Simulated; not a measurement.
in.yaml

```yaml
crystal:
  periodic: [false, false, false]
  atoms:
    - {symbol: Ga, position_ang: [0.000000, -0.132008, 2.319795]}
    - {symbol: C, position_ang: [-0.000016, -0.095480, 0.254663]}
    - {symbol: N, position_ang: [0.000004, -0.262209, -0.940907]}
    - {symbol: H, position_ang: [0.000012, 0.489697, -1.633551]}
basis:
  gaussian: {orbitals: cc-pVDZ}
total_charge: 1
correlation: {method: sc_nevpt2, electrons: outside_noble_gas, active_space: {window: {electrons: 8, orbitals: 8}}}
```

```sh
$ dft run in.yaml --threads 1 --pin off --events-out ev --progress --plain --max-ram 2393MiB
```

The program prints:

```
638 factors; integrals over basis functions are off by at most 1.5e-3 eV
mean field evaluation 1: about -54849.7116 eV, gradient 4.1e1 eV
mean field evaluation 2: about -54849.8345 eV, gradient 4.0e1 eV
mean field evaluation 4: about -54853.5751 eV, gradient 5.0e0 eV
mean field evaluation 8: about -54853.6704 eV, gradient 2.1e-1 eV
mean field -54853.67121090 eV, -2015.8352358467 hartree, gradient 7.4e-6 eV, S^2 0.000000; 0 other end points of the search recorded, 0 dependent functions left out
reference -54853.67121090 eV, -2015.8352358467 hartree; 22, 22 occupied and 38, 38 virtual orbitals, 638 factors
state -54857.74220397 eV, -2015.9848420826 hartree
state -54857.74220397 eV, -2015.9848420826 hartree; corrected -54861.99278742 eV, -2016.1410481432 hartree
state -54856.86891992 eV, -2015.9527494860 hartree
state -54856.86891992 eV, -2015.9527494860 hartree; corrected -54862.42941566 eV, -2016.1570939352 hartree
state -54856.86891992 eV, -2015.9527494860 hartree; corrected -54862.42941566 eV, -2016.1570939352 hartree
the orbitals are reached from a further start. From the first start the search ends at -54857.74210221 eV, -2015.9848383430 hartree
WARN: the results are in doubt because another end's mean lies 0.873 eV lower, and its corrected mean 0.437 eV higher
Total energy: -54862.42941566 eV, -2016.1570939352 hartree
In doubt: another end's mean lies 0.873 eV lower, and its corrected mean 0.437 eV higher
```

For the same geometry and basis RCCSDT(Q) lies 949.5 meV lower.

Ran on 1 thread of AMD EPYC, shared host: 27 s wall, 0.16 GiB peak host memory.
